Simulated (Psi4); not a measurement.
# C2H5Al (AlH2(vinyl)): a chain of runs

We compute a structure relaxation (singlet C2H5Al, r2SCAN-3c/def2-mTZVPP), then a single-point energy (doublet C2H5Al+, U-r2SCAN-3c/def2-mTZVPP), then a structure relaxation (doublet C2H5Al+, U-r2SCAN-3c/def2-mTZVPP), then a structure relaxation (doublet C2H5Al+, U-r2SCAN-3c/def2-mTZVPP), then a geometry optimisation (doublet C2H5Al+, U-r2SCAN-3c/def2-mTZVPP), then a single-point energy (singlet C2H5Al, r2SCAN-3c/def2-mTZVPP) of C2H5Al and its partners. 

The calculation is run with Psi4 1.11.

## (1) The structure to begin with

C2H5Al: 8 atoms, total charge 0, spin state singlet. As SMILES, `[H][Al]([H])[CH]=C`. The shape comes from GFN2-xTB, which is rough for such elements, and wasn't checked as a minimum. The run starts from this shape.

Bond lengths: Al1–C4 1.981 Å, C4–C5 1.340 Å, Al1–H2 1.551 Å, Al1–H3 1.551 Å, C4–H6 1.097 Å, C5–H7 1.082 Å, C5–H8 1.084 Å. Angles: Al1–C4–C5 123.2°, Al1–C4–H6 122.3°, C5–C4–H6 114.5°, H2–Al1–C4 123.4°, H3–Al1–C4 123.4°, C4–C5–H7 121.7°, C4–C5–H8 123.3°, H2–Al1–H3 113.2°, H7–C5–H8 115.0°.

## (2) A geometry optimisation at r2SCAN-3c/def2-mTZVPP (density fitting) (run 1)

The input, input.dat:

```
memory 1600 MB

molecule molecule1 {
  0 1
  Al     0.757880     1.243210    -0.412700
  H      2.305620     1.330790    -0.372710
  H      0.067510     2.631930    -0.426090
  C     -0.236320    -0.470400    -0.432500
  C     -0.683170    -1.072300     0.678100
  H     -0.464670    -1.005660    -1.362180
  H     -0.522550    -0.646370     1.659470
  H     -1.224290    -2.011190     0.668610
  units angstrom
  symmetry c1
}


result, w = optimize("r2scan-3c", return_wfn=True)
print_variables()
```

Run with:

```console
$ psi4 -i input.dat -o output.dat -n 1
```

output.dat:

```text
Psi4 1.11 release

gradient() will perform analytic gradient computation.

   => Loading Basis Set <=

    Name: DEF2-MTZVPP
    Role: ORBITAL
    Keyword: BASIS

   => R2SCAN3C: Empirical Dispersion <=

        a1 =       0.420000
        a2 =       5.650000
       alp =      16.000000
        s6 =       1.000000
        s8 =       0.000000
        s9 =       2.000000
        ga =       2.000000
        gc =       1.000000
        wf =       6.000000

[... 528 lines left out ...]
    VV10 Nonlocal Energy =                  0.0000000000000000
[... 993 lines left out ...]
                           Total Energy        Delta E     RMS |[F,P]|
[... 786 lines left out ...]
   @DF-RKS iter   8:  -321.54399423507323   -6.17320e-11   1.21723e-08 DIIS
[... 811 lines left out ...]
    Empirical Dispersion Energy =          -0.0000558218032075
[... 946 lines left out ...]
  "SCF DIPOLE"                            =>      -0.152687291466 ... 0.052188080764 1 by 3
[... 3 lines left out ...]
    Psi4 run time: 0:03:21.83

[set-up sections that repeat, and orbital energies of the middle runs, are left out above]
```

On the terminal:

```text
Optimizer: Optimization complete!
```

Run time: 3.4 min. Hardware: 1 thread of Intel Xeon Platinum 8259CL at 2.50GHz (Skylake/Cascade Lake), shared host; peak memory 1.2 GiB.

The path in brief:

```tsv
step	energy from the first frame kept (eV)	largest force (eV/Å)
0	0.0000	0.6632
1	-0.0417	0.1676
2	0.2022	1.7935
3	0.0397	1.0657
4	-0.0556	0.2183
5	-0.0967	0.4211
6	-0.1376	0.4975
7	0.0114	1.6166
8	-0.1498	0.7696
9	-0.2129	0.1327
10	-0.2190	0.0515
11	-0.2204	0.1010
12	-0.2213	0.0247
13	-0.2215	0.0131
14	-0.2215	0.0156
15	-0.2216	0.0044
```

After the run. Bond lengths: Al1–C4 1.944 Å, C4–C5 1.342 Å, Al1–H2 1.587 Å, Al1–H3 1.588 Å, C4–H6 1.092 Å, C5–H7 1.090 Å, C5–H8 1.091 Å. Angles: Al1–C4–C5 120.5°, Al1–C4–H6 123.2°, C5–C4–H6 116.4°, H2–Al1–C4 121.8°, H3–Al1–C4 116.8°, C4–C5–H7 121.7°, C4–C5–H8 122.9°, H2–Al1–H3 121.4°, H7–C5–H8 115.3°.

## (3) The doublet cation: the energy at U-r2SCAN-3c/def2-mTZVPP (density fitting) (run 2)

The input, job.dat:

```
memory 1.6 GB

molecule {
  1 2
  Al     0.772449     1.204816    -0.406527
  H      1.893883     1.595553    -1.458824
  H      0.215332     2.262331     0.638334
  C      0.015421    -0.584222    -0.331997
  C     -0.932518    -0.884582     0.569024
  H      0.322268    -1.390762    -1.001002
  H     -1.303527    -0.145596     1.279047
  H     -1.384861    -1.874003     0.646355
  symmetry c1
}

set globals {
  reference uks
}

E, wfn = energy("r2scan-3c", return_wfn=True)
print_variables()
```

Run with:

```console
$ psi4 -i job.dat -o job.out -n 1
```

job.out:

```text
Psi4 1.11 release

   => Loading Basis Set <=

    Name: DEF2-MTZVPP
    Role: ORBITAL
    Keyword: BASIS

   => R2SCAN3C: Empirical Dispersion <=

        a1 =       0.420000
        a2 =       5.650000
       alp =      16.000000
        s6 =       1.000000
        s8 =       0.000000
        s9 =       2.000000
        ga =       2.000000
        gc =       1.000000
        wf =       6.000000

[... 165 lines left out ...]
   @DF-UKS iter  11:  -321.07594674376389    1.25818e-02   3.41941e-03 DIIS/ADIIS
[... 13 lines left out ...]
   @DF-UKS iter  25:  -321.04799040151960    4.91012e-03   3.97760e-03 DIIS/ADIIS
[... 13 lines left out ...]
   @DF-UKS iter  39:  -321.08846152704615    1.61775e-03   3.12012e-03 DIIS/ADIIS
[... 13 lines left out ...]
   @DF-UKS iter  53:  -321.10544819149925    2.67900e-02   2.64953e-03 DIIS/ADIIS
   @DF-UKS iter  54:  -321.10177012337999    3.67807e-03   2.76648e-03 DIIS/ADIIS
```

Wall time 91 s (1 thread of Intel Xeon Platinum 8259CL at 2.50GHz (Skylake/Cascade Lake), shared host).

Time ran out before the run finished.

## (4) The doublet cation: a structure relaxation at U-r2SCAN-3c/def2-mTZVPP (density fitting) (run 3)

The input, input.in:

```
memory 1.6 GB

molecule {
  1 2
  Al     0.772449     1.204816    -0.406527
  H      1.893883     1.595553    -1.458824
  H      0.215332     2.262331     0.638334
  C      0.015421    -0.584222    -0.331997
  C     -0.932518    -0.884582     0.569024
  H      0.322268    -1.390762    -1.001002
  H     -1.303527    -0.145596     1.279047
  H     -1.384861    -1.874003     0.646355
  units angstrom
  symmetry c1
}

set reference uks

opt("r2scan-3c")
```

Run with:

```console
$ psi4 -n 1 input.in input.out
```

input.out:

```text
Psi4 1.11 release

gradient() will perform analytic gradient computation.

   => Loading Basis Set <=

    Name: DEF2-MTZVPP
    Role: ORBITAL
    Keyword: BASIS

   => R2SCAN3C: Empirical Dispersion <=

        a1 =       0.420000
        a2 =       5.650000
       alp =      16.000000
        s6 =       1.000000
        s8 =       0.000000
        s9 =       2.000000
        ga =       2.000000
        gc =       1.000000
        wf =       6.000000

[... 157 lines left out ...]
   @DF-UKS iter   3:  -321.09288136783789   -2.92499e+00   3.20838e-03 ADIIS/DIIS
[... 5 lines left out ...]
   @DF-UKS iter   9:  -321.08806029769005    6.24566e-02   3.13882e-03 ADIIS/DIIS
[... 6 lines left out ...]
   @DF-UKS iter  96:  -321.09956486345567   -3.92677e-04   2.82067e-03 ADIIS/DIIS
[... 5 lines left out ...]
PsiException: Could not converge SCF iterations in 100 iterations.
[... 1 line left out ...]
  Failed to converge.
[... 1 line left out ...]

psi4.driver.p4util.exceptions.SCFConvergenceError: Could not converge SCF iterations in 100 iterations.

Printing out the relevant lines from the Psithon --> Python processed input file:
      units angstrom
      symmetry c1
    """)
    core.IO.set_default_namespace("")
    core.set_global_option("REFERENCE", "uks")
--> opt("r2scan-3c")

!-------------------------------------------------------!
!                                                       !
!  Could not converge SCF iterations in 100 iterations. !
!                                                       !
!-------------------------------------------------------!

    Psi4 run time: 0:02:38.01
```

It took 2.7 min on 1 thread of Intel Xeon Platinum 8259CL at 2.50GHz (Skylake/Cascade Lake), shared host; peak memory 1.1 GiB.

No converged result was reached.

## (5) The doublet cation: a structure relaxation at U-r2SCAN-3c/def2-mTZVPP (density fitting) (run 4)

input.in, as its differences from that of step 4:

```diff
@@ -17,2 +17,6 @@
 set reference uks
+set level_shift 0.3
+set level_shift_cutoff 1e-09
+set d_convergence 1e-06
+set maxiter 150
```

Run with:

```console
$ psi4 -n 1 input.in input.out
```

input.out:

```text
Psi4 1.11 release

gradient() will perform analytic gradient computation.

   => Loading Basis Set <=

    Name: DEF2-MTZVPP
    Role: ORBITAL
    Keyword: BASIS

   => R2SCAN3C: Empirical Dispersion <=

        a1 =       0.420000
        a2 =       5.650000
       alp =      16.000000
        s6 =       1.000000
        s8 =       0.000000
        s9 =       2.000000
        ga =       2.000000
        gc =       1.000000
        wf =       6.000000

[... 157 lines left out ...]
   @DF-UKS iter   3:  -321.07468194175181   -3.13308e-01   4.03203e-03 DIIS/ADIIS/SHIFT
[... 5 lines left out ...]
   @DF-UKS iter   9:  -321.16561692208978   -1.15000e-05   1.55691e-05 DIIS/SHIFT
[... 6 lines left out ...]
   @DF-UKS iter 146:  -321.17536306987159   -1.28220e-06   1.70910e-05 DIIS/SHIFT
[... 5 lines left out ...]
PsiException: Could not converge SCF iterations in 150 iterations.
[... 1 line left out ...]
  Failed to converge.
[... 4 lines left out ...]
psi4.driver.p4util.exceptions.SCFConvergenceError: Could not converge SCF iterations in 150 iterations.

Printing out the relevant lines from the Psithon --> Python processed input file:
    core.set_global_option("REFERENCE", "uks")
    core.set_global_option("LEVEL_SHIFT", 0.3)
    core.set_global_option("LEVEL_SHIFT_CUTOFF", 1e-09)
    core.set_global_option("D_CONVERGENCE", 1e-06)
    core.set_global_option("MAXITER", 150)
--> opt("r2scan-3c")

!-------------------------------------------------------!
!                                                       !
!  Could not converge SCF iterations in 150 iterations. !
!                                                       !
!-------------------------------------------------------!

    Psi4 run time: 0:03:55.71
```

Wall time 4 min (1 thread of Intel Xeon Platinum 8259CL at 2.50GHz (Skylake/Cascade Lake), shared host); peak memory 1.1 GiB.

The run stopped without converging.

## (6) The doublet cation: a structure relaxation at U-r2SCAN-3c/def2-mTZVPP (density fitting, mom start 5) (run 5)

input.in, as its differences from that of step 5:

```diff
@@ -17,6 +17,5 @@
 set reference uks
-set level_shift 0.3
-set level_shift_cutoff 1e-09
 set d_convergence 1e-06
-set maxiter 150
+set maxiter 100
+set mom_start 5
```

Run with:

```console
$ psi4 -n 1 input.in input.out
```

input.out:

```text
Psi4 1.11 release

gradient() will perform analytic gradient computation.

   => Loading Basis Set <=

    Name: DEF2-MTZVPP
    Role: ORBITAL
    Keyword: BASIS

   => R2SCAN3C: Empirical Dispersion <=

        a1 =       0.420000
        a2 =       5.650000
       alp =      16.000000
        s6 =       1.000000
        s8 =       0.000000
        s9 =       2.000000
        ga =       2.000000
        gc =       1.000000
        wf =       6.000000

[... 366 lines left out ...]
    Weights Tolerance      =       1.00E-15
[... 1025 lines left out ...]
   @DF-UKS iter   3:  -321.19981949808118   -1.41733e-05   9.58533e-06 DIIS
[... 831 lines left out ...]
   @S^2 Expected:                7.500000000E-01
[... 947 lines left out ...]
  Energy and wave function converged.
[... 979 lines left out ...]
	  Convergence Criteria     1.00e-06 *    3.00e-04 *             o    1.20e-03 *             o
[... 13 lines left out ...]
    Final optimized geometry and variables:
    Molecular point group: c1
    Full point group: C1

    Geometry (in Angstrom), charge = 1, multiplicity = 2:

    AL           0.565562819497     1.009213172794    -0.341365377649
    H            1.004972988685     1.154563984225    -1.830106713846
    H            0.378130672794     1.808621357748     0.995751717218
[... 4 lines of this table left out ...]
    H           -1.836265926440    -1.958104837299     0.194254001933

    Psi4 run time: 0:07:51.83

[set-up sections that repeat, and orbital energies of the middle runs, are left out above]
```

On the terminal:

```text
Optimizer: Optimization complete!
```

Wall time 7.9 min (1 thread of Intel Xeon Platinum 8259CL at 2.50GHz (Skylake/Cascade Lake), shared host); peak memory 1.2 GiB.

Step by step:

```tsv
step	energy from the first frame kept (eV)	largest force (eV/Å)
0	0.0000	4.4677
1	-0.3831	2.2434
2	-0.6084	0.7126
3	-0.6433	0.3365
4	-0.6539	0.1683
5	-0.6583	0.1467
6	-0.6817	0.5327
7	-0.6759	1.6280
8	-0.8088	0.9322
9	-0.8532	0.2191
10	-0.8675	0.1361
11	-0.8770	0.0550
12	-0.8842	0.0690
13	-0.8856	0.0565
14	-0.8868	0.0432
15	-0.8876	0.0552
16	-0.8879	0.0342
17	-0.8881	0.0206
18	-0.8882	0.0182
19	-0.8883	0.0059
20	-0.8883	0.0034
```

After the run. Bond lengths: Al1–C4 2.104 Å, C4–C5 1.329 Å, Al1–H2 1.559 Å, Al1–H3 1.569 Å, C4–H6 1.094 Å, C5–H7 1.092 Å, C5–H8 1.097 Å. Angles: Al1–C4–C5 117.9°, Al1–C4–H6 111.4°, C5–C4–H6 128.7°, H2–Al1–C4 111.4°, H3–Al1–C4 105.5°, C4–C5–H7 123.5°, C4–C5–H8 120.2°, H2–Al1–H3 143.1°, H7–C5–H8 116.2°.

## (7) A single-point energy at r2SCAN-3c/def2-mTZVPP (density fitting) (run 6)

The input, job.in:

```
memory 1600 MB

molecule {
  0 1
  Al
  H 1 R2
  H 1 R3 2 A3
  C 1 R4 2 A4 3 D4
  C 4 R5 1 A5 2 D5
  H 4 R6 5 A6 1 D6
  H 5 R7 4 A7 6 D7
  H 5 R8 7 A8 4 D8

  R2 = 1.559025
  R3 = 1.569097
  A3 = 143.1214
  R4 = 2.10409
  A4 = 111.38638
  D4 = -179.34514
  R5 = 1.328924
  A5 = 117.93688
  D5 = -124.78028
  R6 = 1.094205
  A6 = 128.71755
  D6 = -162.66011
  R7 = 1.091617
  A7 = 123.48638
  D7 = 151.66328
  R8 = 1.097083
  A8 = 116.15898
  D8 = -176.26038
}


energy('r2scan-3c')
```

Run with:

```console
$ psi4 -n 1 job.in job.out
```

job.out:

```text
Psi4 1.11 release

   => Loading Basis Set <=

    Name: DEF2-MTZVPP
    Role: ORBITAL
    Keyword: BASIS

   => R2SCAN3C: Empirical Dispersion <=

        a1 =       0.420000
        a2 =       5.650000
       alp =      16.000000
        s6 =       1.000000
        s8 =       0.000000
        s9 =       2.000000
        ga =       2.000000
        gc =       1.000000
        wf =       6.000000

[... 152 lines left out ...]
                           Total Energy        Delta E     RMS |[F,P]|
[... 5 lines left out ...]
   @DF-RKS iter   4:  -321.48515297712942   -1.98705e-02   2.14071e-03 DIIS/ADIIS
[... 4 lines left out ...]
   @DF-RKS iter   9:  -321.50499372424315   -9.40948e-08   7.44878e-07 DIIS
[... 38 lines left out ...]
    One-Electron Energy =                -604.6781350243398947
[... 4 lines left out ...]
    Total Energy =                       -321.5049937242431497
[... 13 lines left out ...]
 L = 1.  Multiply by 2.5417464519 to convert [e a0] to [Debye]
 Dipole X            :         -0.9370160            1.0578589            0.1208429
 Dipole Y            :          2.5319620           -2.2862177            0.2457443
 Dipole Z            :          1.7076523           -1.3933970            0.3142553
 Magnitude           :                                                    0.4168329

 ------------------------------------------------------------------------------------

	total time  =         13 seconds =       0.22 minutes

    Psi4 run time: 0:00:13.88
```

Run time: 16 s. Hardware: 1 thread of Intel Xeon Platinum 8259CL at 2.50GHz (Skylake/Cascade Lake), shared host; peak memory 1.1 GiB.

## (8) What came out

```
                                             quantity                      value
run 1, r2SCAN-3c/def2-mTZVPP: total energy at the end              -321.54663 Eh
          run 1, r2SCAN-3c/def2-mTZVPP: dipole moment                     0.80 D
            run 1, r2SCAN-3c/def2-mTZVPP: HOMO energy                   -7.07 eV
            run 1, r2SCAN-3c/def2-mTZVPP: LUMO energy                   -2.23 eV
          run 1, r2SCAN-3c/def2-mTZVPP: HOMO–LUMO gap                    4.84 eV
       doublet cation, run 5: total energy at the end              -321.20844 Eh
                          doublet cation, run 5: ⟨S²⟩                      0.758
           run 6, r2SCAN-3c/def2-mTZVPP: total energy              -321.50499 Eh
          run 6, r2SCAN-3c/def2-mTZVPP: dipole moment                     1.06 D
            run 6, r2SCAN-3c/def2-mTZVPP: HOMO energy                   -5.14 eV
            run 6, r2SCAN-3c/def2-mTZVPP: LUMO energy                   -1.96 eV
          run 6, r2SCAN-3c/def2-mTZVPP: HOMO–LUMO gap                    3.18 eV
                                doublet cation, run 2        no result (timeout)
                                doublet cation, run 3  no result (not converged)
                                doublet cation, run 4  no result (not converged)
```

What this shows: The optimisation (run 1, r2SCAN-3c/def2-mTZVPP) took 16 steps and changed the energy by -0.222 eV. The optimisation (doublet cation, run 5) took 21 steps and changed the energy by -0.888 eV. 3 of the 6 runs gave no usable result.
